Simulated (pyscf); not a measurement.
Thermochemistry of product channels of `[N][F]` [triplet] + `[F][SiH]([F])[F]` on the triplet surface, in kJ/mol, from ωB97M-D3(BJ)/def2-TZVP energies (ideal gas, 1 atm, RRHO with modes under 100 cm⁻¹ raised to 100, one conformer, R ln 2 for chiral ones without a mode under 150 cm⁻¹). Optimised with ωB97X-D3(BJ)/def2-SVP in PySCF.

| products | ΔE | ΔH(298 K) | ΔG(600 K) | ΔG(1200 K) |
|---|---|---|---|---|
| `[NH][F]` [doublet] + `[F][Si]([F])[F]` [doublet] | +108.1 | +111.9 | +98.4 | +86.6 |
| `[N][Si]([F])([F])[F]` [triplet] + `[FH]` | [?] | -130.8 | -126.8 | [?] |
| `[F][N][Si]([F])([F])[F]` [doublet] + `[H]` [doublet] | +139.6 | +127.4 | +143.3 | +149.6 |
| `[NH]` [triplet] + `[F][Si]([F])([F])[F]` | -264.6 | -265.3 | -251.2 | [?] |
| `[NH][Si]([F])([F])[F]` [doublet] + `[F]` [doublet] | +2.3 | +6.8 | +11.9 | +10.8 |

Some entries are withheld; supply them.


- `[N][Si]([F])([F])[F]` [triplet] + `[FH]`, ΔE: -133.6
- `[N][Si]([F])([F])[F]` [triplet] + `[FH]`, ΔG(1200 K): -126.2
- `[NH]` [triplet] + `[F][Si]([F])([F])[F]`, ΔG(1200 K): -239.9

These are energies of the channels, which say nothing of barriers. Left out: orbital degeneracy and the spin-orbit lowering of F.
